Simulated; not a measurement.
**How the surface energy of the (110) face (lowest termination tried) of zinc-blende GaAs moves with the method**

No measured value is used here.

```tsv
level (code)	value (J/m²)
PBE	0.57
PBEsol	0.70
RPBE	?
r²SCAN	0.72
```

Question: Complete the blanks.

Answer: 
- RPBE, value (J/m²): 0.45

Computed faces are unreconstructed. RPBE: the PAW data were made under another functional than the one run. Each level is taken at its own relaxed cell. The program's density-functional and Hartree–Fock values are scalar-relativistic unless marked +SOC, with PAW data made under PBE.
